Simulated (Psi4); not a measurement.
**M06-2X/6-311+G(d,p) (sweep point 3) run of BH2F (SMILES BF)**

What is the vertical ionisation energy of BH2F at M06-2X/6-311+G** (sweep point 3)? 

Program for the calculation: Psi4 1.11.

4 further runs of the same task are left out: 4 set aside as unsound or not needed.

## 1. The system as given

BH2F has 4 atoms, charge 0, and is taken as a singlet. SMILES: `BF`. Geometry: relaxed at PBE0-D4/def2-TZVP.

Bond lengths: B1–F2 1.317 Å, B1–H3 1.197 Å, B1–H4 1.198 Å. Angles: F2–B1–H3 117.8°, F2–B1–H4 117.8°, H3–B1–H4 124.4°.

## 2. A single-point energy at M06-2X/6-311+G(d,p) (sweep point 3)

The input, input.inp:

```
memory 1600 mb

molecule geom {
  B     -0.027300    -0.004000    -0.030800
  F      1.061200    -0.296700     0.649900
  H     -1.012500    -0.649100     0.186200
  H      0.034200     0.889600    -0.825600
  symmetry c1
}

set {
  reference            rks
  puream               true
  scf_type             pk
  dft_radial_points    35
  dft_spherical_points 110
}

e_tot, wfn = energy("m06-2x/6-311+G**", return_wfn=True)
```

Run with:

```bash
psi4 input.inp input.out -n 1
```

input.out:

```text
[...]
  Running in c1 symmetry.
[...]
  Nuclear repulsion =   27.175758468175218
[...]
  Multiplicity = 1
[...]
  Nalpha       = 8
  Nbeta        = 8
[...]
    Number of basis functions: 56
[...]
   @RKS iter   1:  -125.88312418881252   -6.13007e-01   5.26739e-03 DIIS/ADIIS
[...]
   @RKS iter   7:  -125.91347914817139   -5.21887e-09   2.34754e-07 DIIS
[...]
    Orbital Energies [Eh]
    ---------------------
    Doubly Occupied:
       1A    -25.260243     2A     -7.110168     3A     -1.369410
       4A     -0.666175     5A     -0.582248     6A     -0.559637
       7A     -0.525275     8A     -0.398261
[...]
  @RKS Final Energy:  -125.91347914817139
   => Energetics <=
    Nuclear Repulsion Energy =             27.1757584681752178
    One-Electron Energy =                -227.2106572412612024
    Two-Electron Energy =                  81.4335806223411396
    DFT Exchange-Correlation Energy =      -7.3121609974265516
    Empirical Dispersion Energy =           0.0000000000000000
    VV10 Nonlocal Energy =                  0.0000000000000000
    Total Energy =                       -125.9134791481713904
[...]
 Multipole Moments:
 ------------------------------------------------------------------------------------
     Multipole            Electronic (a.u.)      Nuclear  (a.u.)        Total (a.u.)
 ------------------------------------------------------------------------------------
 L = 1.  Multiply by 2.5417464519 to convert [e a0] to [Debye]
 Dipole X            :          1.5787490           -1.8791707           -0.3004217
 Dipole Y            :         -0.4247091            0.5054210            0.0807119
 Dipole Z            :          0.9875120           -1.1752995           -0.1877875
 Magnitude           :                                                    0.3633617
[...]
```

It took 4.2 s on 1 thread of Intel Xeon Platinum 8375C at 2.90GHz (Ice Lake), shared host; peak memory 0.27 GiB.

## 3. The doublet cation at the same level

The input, input.in:

```
memory 1.6 GB

molecule {
  1 2
  B     -0.027300    -0.004000    -0.030800
  F      1.061200    -0.296700     0.649900
  H     -1.012500    -0.649100     0.186200
  H      0.034200     0.889600    -0.825600
  symmetry c1
}

set basis 6-311+G**
set reference uks
set puream true
set scf_type pk
set dft_radial_points 35
set dft_spherical_points 110
set maxiter 100

result, w = energy("m06-2x", return_wfn=True)
```

Run with:

```bash
psi4 input.in input.out -n 1
```

input.out:

```text
[...]
  Running in c1 symmetry.
[...]
  Nuclear repulsion =   27.175758468175218
[...]
  Multiplicity = 2
[...]
  Nalpha       = 8
  Nbeta        = 7
[...]
    Number of basis functions: 56
[...]
   @UKS iter   1:  -125.43080341199025   -1.60686e-01   3.30501e-03 ADIIS/DIIS
[...]
   @UKS iter   9:  -125.44746746031102   -7.90392e-09   2.83978e-07 DIIS
[...]
   @S^2 Observed:                7.588962497E-01
[...]
    Orbital Energies [Eh]
    ---------------------
    Alpha Occupied:
       1A    -25.632476     2A     -7.487045     3A     -1.722592
       4A     -1.014040     5A     -0.948233     6A     -0.898532
       7A     -0.897930     8A     -0.786027
    Alpha Virtual:
       9A     -0.313485    10A     -0.170590    11A     -0.152458
      12A     -0.128042    13A     -0.108208    14A     -0.106619
      15A     -0.040567    16A     -0.039556    17A      0.056829
      18A      0.074170    19A      0.081135    20A      0.122138
      21A      0.153353    22A      0.169514    23A      0.206658
      24A      0.243221    25A      0.273143    26A      0.282596
[...]
  @UKS Final Energy:  -125.44746746031102
   => Energetics <=
    Nuclear Repulsion Energy =             27.1757584681752178
    One-Electron Energy =                -221.6056986797705690
    Two-Electron Energy =                  76.1049843078823471
    DFT Exchange-Correlation Energy =      -7.1225115565980115
    Empirical Dispersion Energy =           0.0000000000000000
    VV10 Nonlocal Energy =                  0.0000000000000000
    Total Energy =                       -125.4474674603110174
[...]
 Multipole Moments:
 ------------------------------------------------------------------------------------
     Multipole            Electronic (a.u.)      Nuclear  (a.u.)        Total (a.u.)
 ------------------------------------------------------------------------------------
 L = 1.  Multiply by 2.5417464519 to convert [e a0] to [Debye]
 Dipole X            :          0.4147704           -1.8791707           -1.4644003
 Dipole Y            :         -0.1115080            0.5054210            0.3939130
 Dipole Z            :          0.2594031           -1.1752995           -0.9158964
 Magnitude           :                                                    1.7715817
[...]
```

Run time: 3.9 s. Hardware: 1 thread of Intel Xeon Platinum 8375C at 2.90GHz (Ice Lake), shared host; peak memory 0.27 GiB.

## 4. Outcome

At M06-2X/6-311+G** (sweep point 3):

```
                                          quantity          value
                        singlet BH2F: total energy  -125.91348 Eh
                       singlet BH2F: dipole moment         0.92 D
                         singlet BH2F: HOMO energy      -10.84 eV
                         singlet BH2F: LUMO energy       -0.42 eV
                       singlet BH2F: HOMO–LUMO gap       10.42 eV
                      doublet cation: total energy  -125.44747 Eh
doublet cation: HOMO energy (highest over α and β)      -21.39 eV
 doublet cation: LUMO energy (lowest over α and β)      -14.58 eV
                              doublet cation: ⟨S²⟩          0.759
vertical ionisation energy (to the doublet cation)      12.681 eV
```

The vertical ionisation energy comes to 12.68 eV (1224 kJ/mol). −ε(HOMO) before ionisation, 10.84 eV, is 1.84 eV below this ionisation energy.
